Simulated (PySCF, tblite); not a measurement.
# C2H6F3O+, a complex of two parts: infrared bands, interaction energy, NMR shifts and core binding energies, part 2 of 3

tblite 0.8.0 and PySCF 2.14.0. Atoms count from 0, parts from 1. Earlier steps stand in the parts before.

### Step 5. Nuclear shieldings: PBE0/pcSseg-1

What the job is given:

```
{"job": {"kind": "nmr", "xc": "PBE0", "basis": "pcSseg-1"}, "charge": 1, "multiplicity": 1, "parts": [{"atoms": "0-4", "charge": 0, "multiplicity": 1}, {"atoms": "5-11", "charge": 1, "multiplicity": 1}]}
F     -0.877499    -0.890709    -0.642977
C     -0.052157    -0.014522    -0.112982
F      1.150352    -0.541011    -0.017762
F     -0.476287     0.170111     1.176889
H     -0.049893     0.945128    -0.650061
C     -1.016798    -2.311997     3.521255
O     -0.576294    -0.940554     3.761604
H     -1.009803    -2.838091     4.474272
H     -2.010895    -2.345108     3.078180
H     -0.294285    -2.778498     2.853820
H     -1.188374    -0.486192     4.377447
H     -0.521131    -0.447631     2.905067
```

Method: GIAO PBE0/pcSseg-1 NMR shielding, non-relativistic, gas phase.

What it wrote:

```text
coarse grid: 10240 points
cycle   1  E = -453.5969503380  dE =  1.006e+00  |g| = 8.442e-01  |ddm| = 2.619e+00
cycle   2  E = -453.5183882610  dE =  7.856e-02  |g| = 1.153e+00  |ddm| = 8.580e-01
cycle   3  E = -453.7160262055  dE = -1.976e-01  |g| = 5.930e-02  |ddm| = 4.852e-01
cycle   4  E = -453.7164981563  dE = -4.720e-04  |g| = 2.133e-02  |ddm| = 3.491e-02
cycle   5  E = -453.7165497147  dE = -5.156e-05  |g| = 9.754e-03  |ddm| = 1.326e-02
cycle   6  E = -453.7165634844  dE = -1.377e-05  |g| = 1.456e-03  |ddm| = 4.684e-03
cycle   7  E = -453.7165638382  dE = -3.538e-07  |g| = 2.941e-04  |ddm| = 9.785e-04
final grid: 100672 points
cycle   8  E = -453.7791221951  dE = -4.255e-05  |g| = 8.189e-03  |ddm| = 1.506e-02
cycle   9  E = -453.7791162788  dE =  5.916e-06  |g| = 1.038e-02  |ddm| = 8.622e-03
cycle  10  E = -453.7791349358  dE = -1.866e-05  |g| = 7.553e-04  |ddm| = 4.607e-03
cycle  11  E = -453.7791350382  dE = -1.024e-07  |g| = 1.743e-04  |ddm| = 4.975e-04
cycle  12  E = -453.7791350439  dE = -5.687e-09  |g| = 3.724e-05  |ddm| = 1.030e-04
cycle  13  E = -453.7791350441  dE = -1.864e-10  |g| = 1.422e-05  |ddm| = 2.325e-05
converged SCF energy = -453.7791350441

GIAO shielding tensors (ppm)
atom      isotropic    diamagn.    paramagn.     s11        s22        s33       span
  0 F      254.597     472.203    -217.606    164.712    269.857    329.223    164.511
  1 C       59.356     238.997    -179.641     47.379     63.510     67.180     19.800
  2 F      255.457     472.480    -217.023    164.970    270.136    331.265    166.295
  3 F      285.091     476.350    -191.259    196.896    277.053    381.325    184.429
  4 H       24.512      26.872      -2.359     21.797     22.060     29.679      7.883
  5 C      119.952     244.088    -124.136     81.596     89.866    188.395    106.799
  6 O      307.256     387.234     -79.978    269.620    290.675    361.473     91.852
  7 H       26.491      21.729       4.762     23.213     24.105     32.156      8.943
  8 H       26.788      27.733      -0.945     23.595     24.585     32.183      8.588
  9 H       26.479      28.570      -2.091     23.246     24.871     31.319      8.073
 10 H       25.896      25.327       0.569     16.754     21.111     39.822     23.068
 11 H       23.687      34.118     -10.431     11.562     16.255     43.244     31.681

== part 1 alone, relaxed ==
coarse grid: 4968 points
cycle   1  E = -337.7435276886  dE =  6.112e-01  |g| = 8.088e-01  |ddm| = 1.761e+00
cycle   2  E = -337.6494988905  dE =  9.403e-02  |g| = 1.161e+00  |ddm| = 8.171e-01
cycle   3  E = -337.8489930717  dE = -1.995e-01  |g| = 2.563e-02  |ddm| = 4.766e-01
cycle   4  E = -337.8490748009  dE = -8.173e-05  |g| = 1.091e-02  |ddm| = 1.757e-02
cycle   5  E = -337.8490920665  dE = -1.727e-05  |g| = 1.741e-03  |ddm| = 6.637e-03
cycle   6  E = -337.8490926925  dE = -6.259e-07  |g| = 1.759e-04  |ddm| = 1.343e-03
final grid: 51392 points
cycle   7  E = -337.8902867087  dE = -2.336e-05  |g| = 4.166e-03  |ddm| = 8.969e-03
cycle   8  E = -337.8902850600  dE =  1.649e-06  |g| = 5.517e-03  |ddm| = 4.317e-03
cycle   9  E = -337.8902898412  dE = -4.781e-06  |g| = 3.524e-04  |ddm| = 2.280e-03
cycle  10  E = -337.8902898611  dE = -1.982e-08  |g| = 1.058e-04  |ddm| = 2.737e-04
cycle  11  E = -337.8902898627  dE = -1.656e-09  |g| = 2.165e-05  |ddm| = 5.981e-05
cycle  12  E = -337.8902898628  dE = -4.445e-11  |g| = 1.147e-05  |ddm| = 1.317e-05
converged SCF energy = -337.8902898628

GIAO shielding tensors (ppm)
atom      isotropic    diamagn.    paramagn.     s11        s22        s33       span
  0 F      263.211     471.847    -208.636    178.750    266.255    344.628    165.878
  1 C       62.549     236.243    -173.694     47.296     70.172     70.179     22.883
  2 F      263.214     471.847    -208.633    178.759    266.265    344.619    165.859
  3 F      263.216     471.845    -208.629    178.768    266.236    344.645    165.878
  4 H       25.078      26.490      -1.412     22.622     22.622     29.990      7.368

== part 2 alone, relaxed ==
coarse grid: 5272 points
cycle   1  E = -115.8322019121  dE =  4.027e-01  |g| = 2.877e-01  |ddm| = 1.945e+00
cycle   2  E = -115.8421848382  dE = -9.983e-03  |g| = 2.135e-01  |ddm| = 3.226e-01
cycle   3  E = -115.8483982301  dE = -6.213e-03  |g| = 7.453e-02  |ddm| = 1.134e-01
cycle   4  E = -115.8493451247  dE = -9.469e-04  |g| = 5.441e-03  |ddm| = 3.430e-02
cycle   5  E = -115.8493502672  dE = -5.142e-06  |g| = 9.746e-04  |ddm| = 3.926e-03
final grid: 49280 points
cycle   6  E = -115.8698388642  dE = -1.601e-05  |g| = 7.650e-03  |ddm| = 1.198e-02
cycle   7  E = -115.8698342977  dE =  4.567e-06  |g| = 9.307e-03  |ddm| = 8.170e-03
cycle   8  E = -115.8698506930  dE = -1.640e-05  |g| = 8.267e-04  |ddm| = 4.350e-03
cycle   9  E = -115.8698508215  dE = -1.285e-07  |g| = 6.668e-05  |ddm| = 4.475e-04
cycle  10  E = -115.8698508223  dE = -8.434e-10  |g| = 1.015e-05  |ddm| = 3.927e-05
converged SCF energy = -115.8698508223

GIAO shielding tensors (ppm)
atom      isotropic    diamagn.    paramagn.     s11        s22        s33       span
  0 C      117.157     248.391    -131.234     76.879     85.594    188.998    112.120
  1 O      306.158     385.743     -79.585    268.320    292.189    357.965     89.645
  2 H       26.278      27.370      -1.092     23.337     23.936     31.562      8.224
  3 H       26.567      28.206      -1.639     23.289     24.348     32.065      8.776
  4 H       26.274      27.364      -1.089     23.336     23.929     31.558      8.222
  5 H       25.350      26.801      -1.450     16.420     20.703     38.928     22.508
  6 H       25.352      26.805      -1.452     16.421     20.705     38.931     22.511
```

Run time: 17 s. Hardware: 1 thread of Intel Xeon Platinum 8375C at 2.90GHz, shared host; peak memory 0.58 GiB.

The references, computed at this level on geometries of the same kind, shield at (ppm): ¹H TMS 31.72, ¹³C TMS 186.9, ¹⁹F CFCl3 170.9, ¹⁷O H2O 336.1. Their shielding less the atom's gives the shift. The references are single molecules in the gas phase, so shifts against H2O, NH3, PH3, H3PO4 or CFCl3 are not on the usual liquid scales and can be off by tens of ppm.

| atoms | environment | σ (ppm) | δ (ppm) |
| --- | --- | --- | --- |
| C1 | carbon bonded to 3 F, H | 59.4 | 127.6 |
| C5 | carbon bonded to O, 3 H | 120.0 | 67.0 |
| H11 | hydrogen on an oxygen bonded to C | 23.69 | 8.03 |
| H4 | hydrogen on a carbon bonded to 3 F | 24.51 | 7.20 |
| H10 | hydrogen on an oxygen bonded to C | 25.90 | 5.82 |
| H9 | hydrogen on a carbon bonded to O | 26.48 | 5.24 |
| H7 | hydrogen on a carbon bonded to O | 26.49 | 5.23 |
| H8 | hydrogen on a carbon bonded to O | 26.79 | 4.93 |
| F0 | fluorine bonded to C | 254.6 | -83.7 |
| F2 | fluorine bonded to C | 255.5 | -84.5 |
| F3 | fluorine bonded to C | 285.1 | -114.1 |
| O6 | oxygen bonded to C, 2 H | 307.3 | 28.8 |

The run also stored atomic charges by several schemes (e):

```csv
atoms,Mulliken,IAO,Hirshfeld,ESP fit
F0,-0.23,-0.25,-0.07,-0.16
C1,0.72,0.69,0.25,0.47
F2,-0.23,-0.25,-0.07,-0.15
F3,-0.35,-0.32,-0.09,-0.26
C5,-0.10,-0.23,0.04,-0.12
O6,-0.21,-0.31,0.04,-0.37
```

Mayer bond orders: F0–C1 1.07, C1–F2 1.06, C1–F3 0.86, C5–O6 0.75.

Against the parts alone, each relaxed by itself:

```
atom  σ alone (ppm)  σ in the cluster  shift on binding (ppm)
  F3         263.22            285.09                  -21.88
  F0         263.21            254.60                   +8.61
  F2         263.21            255.46                   +7.76
  C1          62.55             59.36                   +3.19
  C5         117.16            119.95                   -2.80
 H11          25.35             23.69                   +1.67
  H4          25.08             24.51                   +0.57
 H10          25.35             25.90                   -0.55
  H8          26.57             26.79                   -0.22
```

### Step 6. Core holes by ΔSCF: SCAN, X2C

Settings changed since step 5:

```diff
@@ -1,2 +1,2 @@
-{"job": {"kind": "nmr", "xc": "PBE0", "basis": "pcSseg-1"}, "charge": 1, "multiplicity": 1, "parts": [{"atoms": "0-4", "charge": 0, "multiplicity": 1}, {"atoms": "5-11", "charge": 1, "multiplicity": 1}]}
+{"job": {"kind": "xps", "holes": 3}, "charge": 1, "multiplicity": 1, "parts": [{"atoms": "0-4", "charge": 0, "multiplicity": 1}, {"atoms": "5-11", "charge": 1, "multiplicity": 1}]}
 F     -0.877499    -0.890709    -0.642977
```

Level: delta-SCF UKS SCAN, pcX-2 on the ionised atom, pcseg-1 elsewhere, spin-free X2C.

What it wrote:

```text
ground state, core basis on atom 3 (F), 145 functions
  cycle   1  E = -454.33637021  |g| = 8.37e-01
  cycle   2  E = -454.17618296  |g| = 1.34e+00
  cycle   3  E = -454.44561464  |g| = 7.41e-02
  cycle   4  E = -454.44664275  |g| = 2.00e-02
  cycle   5  E = -454.44670152  |g| = 1.02e-02
  cycle   6  E = -454.44672034  |g| = 2.54e-03
  cycle   7  E = -454.44672111  |g| = 1.26e-03
  cycle   8  E = -454.44672254  |g| = 2.32e-04
  E(ground) = -454.44449780 Eh
hole in F 1s of atom 3
  cycle   1  E = -427.88093042  |g| = 2.58e+00
  cycle   2  E = -427.69035923  |g| = 2.23e+00
  cycle   3  E = -428.64616734  |g| = 6.01e-01
  cycle   4  E = -428.70096217  |g| = 4.29e-01
  cycle   5  E = -428.75892860  |g| = 3.02e-02
  cycle   6  E = -428.75920050  |g| = 9.58e-03
  cycle   7  E = -428.75922651  |g| = 4.46e-03
  cycle   8  E = -428.75923405  |g| = 1.75e-03
  cycle   9  E = -428.75923465  |g| = 5.14e-04
  cycle  10  E = -428.75923430  |g| = 3.19e-04
  E(ion) = -428.76414300 Eh   <S^2> = 0.7571   hole on atom = 1.000   binding energy = 698.798 eV
ground state, core basis on atom 5 (C), 145 functions
  cycle   1  E = -454.40340661  |g| = 9.55e-02
  cycle   2  E = -454.40170705  |g| = 1.30e-01
  cycle   3  E = -454.40425614  |g| = 1.99e-02
  cycle   4  E = -454.40430984  |g| = 7.73e-03
  cycle   5  E = -454.40432031  |g| = 1.33e-03
  cycle   6  E = -454.40432095  |g| = 2.00e-04
  E(ground) = -454.39983823 Eh
hole in C 1s of atom 5
  cycle   1  E = -442.87788578  |g| = 1.49e+00
  cycle   2  E = -440.35720635  |g| = 2.31e+00
  cycle   3  E = -443.11927588  |g| = 8.57e-01
  cycle   4  E = -443.33825483  |g| = 4.01e-01
  cycle   5  E = -443.39610358  |g| = 1.34e-01
  cycle   6  E = -443.40257409  |g| = 3.78e-02
  cycle   7  E = -443.40305075  |g| = 1.48e-02
  cycle   8  E = -443.40311163  |g| = 7.42e-03
  cycle   9  E = -443.40313403  |g| = 2.18e-03
  cycle  10  E = -443.40313796  |g| = 1.75e-03
  cycle  11  E = -443.40313875  |g| = 6.21e-04
  cycle  12  E = -443.40313984  |g| = 1.02e-04
  E(ion) = -443.39829571 Eh   <S^2> = 0.7706   hole on atom = 1.000   binding energy = 299.367 eV
ground state, core basis on atom 6 (O), 145 functions
  cycle   1  E = -454.43262766  |g| = 1.00e-01
  cycle   2  E = -454.43220222  |g| = 6.75e-02
  cycle   3  E = -454.43260905  |g| = 4.61e-02
  cycle   4  E = -454.43294324  |g| = 3.86e-03
  cycle   5  E = -454.43294732  |g| = 6.40e-04
  cycle   6  E = -454.43294965  |g| = 2.50e-04
  E(ground) = -454.42741415 Eh
hole in O 1s of atom 6
  cycle   1  E = -433.46239724  |g| = 2.21e+00
  cycle   2  E = -424.71522138  |g| = 3.84e+00
  cycle   3  E = -433.47787777  |g| = 1.41e+00
  cycle   4  E = -434.15056037  |g| = 5.14e-01
  cycle   5  E = -434.19976593  |g| = 3.59e-01
  cycle   6  E = -434.23935127  |g| = 7.85e-02
  cycle   7  E = -434.24107527  |g| = 2.56e-02
  cycle   8  E = -434.24127975  |g| = 7.48e-03
  cycle   9  E = -434.24130320  |g| = 2.24e-03
  cycle  10  E = -434.24130318  |g| = 1.35e-03
  cycle  11  E = -434.24130508  |g| = 4.45e-04
  E(ion) = -434.23600890 Eh   <S^2> = 0.7619   hole on atom = 1.000   binding energy = 549.436 eV

== part 1 alone, relaxed ==
ground state, core basis on atom 3 (F), 92 functions
  cycle   1  E = -338.33112688  |g| = 8.03e-01
  cycle   2  E = -338.15185761  |g| = 1.37e+00
  cycle   3  E = -338.42793954  |g| = 4.16e-02
  cycle   4  E = -338.42802072  |g| = 3.71e-02
  cycle   5  E = -338.42820962  |g| = 6.12e-03
  cycle   6  E = -338.42821528  |g| = 6.16e-04
  cycle   7  E = -338.42821631  |g| = 1.03e-04
  E(ground) = -338.42022595 Eh
hole in F 1s of atom 3
  cycle   1  E = -312.03030515  |g| = 2.58e+00
  cycle   2  E = -311.85193477  |g| = 2.21e+00
  cycle   3  E = -312.79245440  |g| = 5.82e-01
  cycle   4  E = -312.84247779  |g| = 4.15e-01
  cycle   5  E = -312.89657459  |g| = 3.10e-02
  cycle   6  E = -312.89686541  |g| = 9.09e-03
  cycle   7  E = -312.89689557  |g| = 2.06e-03
  cycle   8  E = -312.89689614  |g| = 5.60e-04
  cycle   9  E = -312.89689534  |g| = 4.68e-04
  E(ion) = -312.89604173 Eh   <S^2> = 0.7569   hole on atom = 1.000   binding energy = 694.548 eV

== part 2 alone, relaxed ==
ground state, core basis on atom 0 (C), 84 functions
  cycle   1  E = -116.00882303  |g| = 2.93e-01
  cycle   2  E = -116.01336446  |g| = 2.61e-01
  cycle   3  E = -116.02401108  |g| = 9.09e-02
  cycle   4  E = -116.02550974  |g| = 1.27e-02
  cycle   5  E = -116.02553873  |g| = 5.95e-03
  cycle   6  E = -116.02554616  |g| = 5.22e-04
  cycle   7  E = -116.02554579  |g| = 7.91e-05
  E(ground) = -116.02757178 Eh
hole in C 1s of atom 0
  cycle   1  E = -104.48188786  |g| = 1.48e+00
  cycle   2  E = -103.94692592  |g| = 1.73e+00
  cycle   3  E = -104.93501521  |g| = 4.37e-01
  cycle   4  E = -104.98064621  |g| = 2.52e-01
  cycle   5  E = -105.00301330  |g| = 3.02e-02
  cycle   6  E = -105.00335326  |g| = 5.74e-03
  cycle   7  E = -105.00338297  |g| = 2.62e-03
  cycle   8  E = -105.00339080  |g| = 1.25e-03
  cycle   9  E = -105.00339269  |g| = 1.20e-04
  E(ion) = -105.00517721 Eh   <S^2> = 0.7696   hole on atom = 1.000   binding energy = 299.935 eV
ground state, core basis on atom 1 (O), 84 functions
  cycle   1  E = -116.05412220  |g| = 1.01e-01
  cycle   2  E = -116.05366006  |g| = 7.01e-02
  cycle   3  E = -116.05412108  |g| = 4.60e-02
  cycle   4  E = -116.05445337  |g| = 3.25e-03
  cycle   5  E = -116.05445681  |g| = 4.96e-04
  E(ground) = -116.05536844 Eh
hole in O 1s of atom 1
  cycle   1  E = -95.05724434  |g| = 2.21e+00
  cycle   2  E = -94.77722367  |g| = 2.08e+00
  cycle   3  E = -95.79987368  |g| = 3.37e-01
  cycle   4  E = -95.82696630  |g| = 3.32e-02
  cycle   5  E = -95.82733841  |g| = 1.18e-02
  cycle   6  E = -95.82739448  |g| = 3.27e-03
  cycle   7  E = -95.82739982  |g| = 1.65e-03
  cycle   8  E = -95.82740123  |g| = 2.88e-04
  E(ion) = -95.82892115 Eh   <S^2> = 0.7620   hole on atom = 1.000   binding energy = 550.390 eV
```

Wall time 29 s (1 thread of Intel Xeon Platinum 8375C at 2.90GHz, shared host); peak memory 0.45 GiB.

Binding energies by hole, beside the orbital energy of the ground state; the difference holds orbital relaxation and, for a density functional, its self-interaction error:

| hole | stands for | environment | ΔSCF (eV) | −ε (eV) | ⟨S²⟩ |
| --- | --- | --- | --- | --- | --- |
| F1s on F3 | F3 | fluorine bonded to C | 698.80 | 672.5 | 0.757 |
| C1s on C5 | C5 | carbon bonded to O, 3 H | 299.37 | 281.3 | 0.771 |
| O1s on O6 | O6 | oxygen bonded to C, 2 H | 549.44 | 526.6 | 0.762 |

Against the parts alone, each relaxed by itself:

```
     hole  alone (eV)  in the cluster  change (eV)
F1s on F3      694.55          698.80        +4.25
C1s on C5      299.93          299.37        -0.57
O1s on O6      550.39          549.44        -0.95
```

### Step 7. Interaction energy: wB97M-D3(BJ)/def2-SVPD

Settings changed since step 6:

```diff
@@ -1,2 +1,2 @@
-{"job": {"kind": "xps", "holes": 3}, "charge": 1, "multiplicity": 1, "parts": [{"atoms": "0-4", "charge": 0, "multiplicity": 1}, {"atoms": "5-11", "charge": 1, "multiplicity": 1}]}
+{"job": {"kind": "inter", "xc": "wB97M-D3(BJ)", "basis": "def2-SVPD"}, "charge": 1, "multiplicity": 1, "parts": [{"atoms": "0-4", "charge": 0, "multiplicity": 1}, {"atoms": "5-11", "charge": 1, "multiplicity": 1}]}
 F     -0.877499    -0.890709    -0.642977
```

With the program's defaults for keys left out, this is: wB97M-D3(BJ)/def2-SVPD interaction energy, counterpoise and uncorrected, gas phase.

What it wrote:

```text
part 1, own basis, geometry of the cluster
coarse grid: 23552 points
cycle   1  E = -337.9122132004  dE =  6.216e-01  |g| = 8.653e-01  |ddm| = 2.329e+00
cycle   2  E = -337.9230402133  dE = -1.083e-02  |g| = 9.220e-01  |ddm| = 1.328e+00
cycle   3  E = -338.0552280948  dE = -1.322e-01  |g| = 5.331e-02  |ddm| = 6.852e-01
cycle   4  E = -338.0557100361  dE = -4.819e-04  |g| = 1.629e-02  |ddm| = 5.794e-02
cycle   5  E = -338.0557656514  dE = -5.562e-05  |g| = 6.100e-03  |ddm| = 2.130e-02
cycle   6  E = -338.0557718433  dE = -6.192e-06  |g| = 1.739e-03  |ddm| = 5.139e-03
final grid: 51392 points
cycle   7  E = -338.0557266631  dE = -2.740e-07  |g| = 1.746e-03  |ddm| = 2.679e-03
cycle   8  E = -338.0557266001  dE =  6.304e-08  |g| = 1.914e-03  |ddm| = 1.987e-03
cycle   9  E = -338.0557271423  dE = -5.422e-07  |g| = 7.023e-05  |ddm| = 1.014e-03
cycle  10  E = -338.0557271441  dE = -1.720e-09  |g| = 3.700e-05  |ddm| = 1.196e-04
cycle  11  E = -338.0557271445  dE = -3.889e-10  |g| = 1.099e-05  |ddm| = 6.420e-05
converged SCF energy = -338.0557271445

part 2, own basis, geometry of the cluster
coarse grid: 22720 points
cycle   1  E = -115.9206206503  dE =  4.491e-01  |g| = 3.203e-01  |ddm| = 2.651e+00
cycle   2  E = -115.9471041728  dE = -2.648e-02  |g| = 1.445e-01  |ddm| = 5.593e-01
cycle   3  E = -115.9511445240  dE = -4.040e-03  |g| = 3.672e-02  |ddm| = 2.387e-01
cycle   4  E = -115.9514276486  dE = -2.831e-04  |g| = 1.443e-02  |ddm| = 3.843e-02
cycle   5  E = -115.9514625095  dE = -3.486e-05  |g| = 3.587e-03  |ddm| = 1.025e-02
cycle   6  E = -115.9514652858  dE = -2.776e-06  |g| = 6.127e-04  |ddm| = 4.400e-03
final grid: 49280 points
cycle   7  E = -115.9514536221  dE = -6.315e-08  |g| = 5.213e-04  |ddm| = 1.773e-03
cycle   8  E = -115.9514536277  dE = -5.607e-09  |g| = 5.220e-04  |ddm| = 7.079e-04
cycle   9  E = -115.9514536736  dE = -4.584e-08  |g| = 2.396e-05  |ddm| = 3.140e-04
cycle  10  E = -115.9514536738  dE = -2.132e-10  |g| = 1.151e-05  |ddm| = 4.565e-05
converged SCF energy = -115.9514536738

part 1, own basis, relaxed alone
coarse grid: 23552 points
cycle   1  E = -337.9181181480  dE =  6.396e-01  |g| = 8.560e-01  |ddm| = 2.339e+00
cycle   2  E = -337.9321897118  dE = -1.407e-02  |g| = 8.978e-01  |ddm| = 1.301e+00
cycle   3  E = -338.0570953184  dE = -1.249e-01  |g| = 5.145e-02  |ddm| = 6.665e-01
cycle   4  E = -338.0575557485  dE = -4.604e-04  |g| = 1.397e-02  |ddm| = 5.554e-02
cycle   5  E = -338.0576062526  dE = -5.050e-05  |g| = 1.782e-03  |ddm| = 2.086e-02
cycle   6  E = -338.0576077469  dE = -1.494e-06  |g| = 3.317e-04  |ddm| = 4.549e-03
final grid: 51392 points
cycle   7  E = -338.0575441391  dE = -7.969e-08  |g| = 2.151e-04  |ddm| = 1.246e-03
cycle   8  E = -338.0575441467  dE = -7.563e-09  |g| = 1.921e-04  |ddm| = 4.004e-04
cycle   9  E = -338.0575441528  dE = -6.080e-09  |g| = 2.640e-05  |ddm| = 1.424e-04
cycle  10  E = -338.0575441531  dE = -3.353e-10  |g| = 1.100e-05  |ddm| = 6.029e-05
converged SCF energy = -338.0575441531

part 2, own basis, relaxed alone
coarse grid: 22720 points
cycle   1  E = -115.9211022290  dE =  4.482e-01  |g| = 3.196e-01  |ddm| = 2.650e+00
cycle   2  E = -115.9474203483  dE = -2.632e-02  |g| = 1.448e-01  |ddm| = 5.577e-01
cycle   3  E = -115.9514867927  dE = -4.066e-03  |g| = 3.697e-02  |ddm| = 2.395e-01
cycle   4  E = -115.9517724765  dE = -2.857e-04  |g| = 1.450e-02  |ddm| = 3.831e-02
cycle   5  E = -115.9518076779  dE = -3.520e-05  |g| = 3.553e-03  |ddm| = 1.022e-02
cycle   6  E = -115.9518104131  dE = -2.735e-06  |g| = 6.051e-04  |ddm| = 4.385e-03
final grid: 49280 points
cycle   7  E = -115.9518014657  dE = -6.566e-08  |g| = 5.234e-04  |ddm| = 1.822e-03
cycle   8  E = -115.9518014716  dE = -5.881e-09  |g| = 5.226e-04  |ddm| = 7.129e-04
cycle   9  E = -115.9518015175  dE = -4.591e-08  |g| = 2.401e-05  |ddm| = 3.131e-04
cycle  10  E = -115.9518015177  dE = -2.144e-10  |g| = 1.159e-05  |ddm| = 4.761e-05
converged SCF energy = -115.9518015177

cluster
final grid: 100672 points
cycle   1  E = -454.0254510684  dE = -1.116e-02  |g| = 5.610e-02  |ddm| = 7.761e-01
cycle   2  E = -454.0260349437  dE = -5.839e-04  |g| = 4.738e-02  |ddm| = 1.398e-01
cycle   3  E = -454.0263825433  dE = -3.476e-04  |g| = 9.115e-03  |ddm| = 3.163e-02
cycle   4  E = -454.0264091728  dE = -2.663e-05  |g| = 2.186e-03  |ddm| = 1.559e-02
cycle   5  E = -454.0264111284  dE = -1.956e-06  |g| = 8.259e-04  |ddm| = 4.891e-03
cycle   6  E = -454.0264112628  dE = -1.344e-07  |g| = 2.219e-04  |ddm| = 8.816e-04
cycle   7  E = -454.0264112762  dE = -1.336e-08  |g| = 5.819e-05  |ddm| = 3.427e-04
cycle   8  E = -454.0264112772  dE = -1.026e-09  |g| = 8.964e-06  |ddm| = 1.021e-04
cycle   9  E = -454.0264112772  dE = -3.661e-11  |g| = 2.648e-06  |ddm| = 2.331e-05
converged SCF energy = -454.0264112772

part 1 in the basis of the cluster
final grid: 100672 points
cycle   1  E = -338.0564860166  dE = -7.617e-04  |g| = 4.788e-03  |ddm| = 6.000e-01
cycle   2  E = -338.0564960275  dE = -1.001e-05  |g| = 1.037e-03  |ddm| = 7.253e-02
cycle   3  E = -338.0564962674  dE = -2.399e-07  |g| = 8.991e-04  |ddm| = 1.137e-02
cycle   4  E = -338.0564963951  dE = -1.276e-07  |g| = 7.654e-05  |ddm| = 1.042e-03
cycle   5  E = -338.0564963964  dE = -1.309e-09  |g| = 2.755e-05  |ddm| = 2.526e-04
cycle   6  E = -338.0564963965  dE = -1.502e-10  |g| = 1.023e-05  |ddm| = 5.640e-05
converged SCF energy = -338.0564963965

part 2 in the basis of the cluster
final grid: 100672 points
cycle   1  E = -115.9519420972  dE = -4.889e-04  |g| = 3.365e-03  |ddm| = 4.522e-01
cycle   2  E = -115.9519461217  dE = -4.024e-06  |g| = 3.835e-04  |ddm| = 4.122e-02
cycle   3  E = -115.9519461843  dE = -6.268e-08  |g| = 8.210e-05  |ddm| = 5.031e-03
cycle   4  E = -115.9519461860  dE = -1.623e-09  |g| = 2.104e-05  |ddm| = 1.774e-04
cycle   5  E = -115.9519461861  dE = -1.383e-10  |g| = 2.232e-06  |ddm| = 5.534e-05
converged SCF energy = -115.9519461861

Interaction energy (kcal/mol)
  counterpoise      -12.163
  uncorrected       -12.957
  dispersion part    -0.887
  deformation         1.357
  binding           -10.806

Decomposition of the uncorrected value (kcal/mol)
  electrostatic      -8.309
  Pauli               3.847
  orbital            -7.607
  dispersion         -0.887

Charge of each part in the cluster: 0.027 0.973
```

Wall time 46 s (1 thread of Intel Xeon Platinum 8375C at 2.90GHz, shared host); peak memory 0.64 GiB.

In short: -12.16 kcal/mol with counterpoise, basis-set superposition error 0.79.

(Continued in part 3 of 3.)
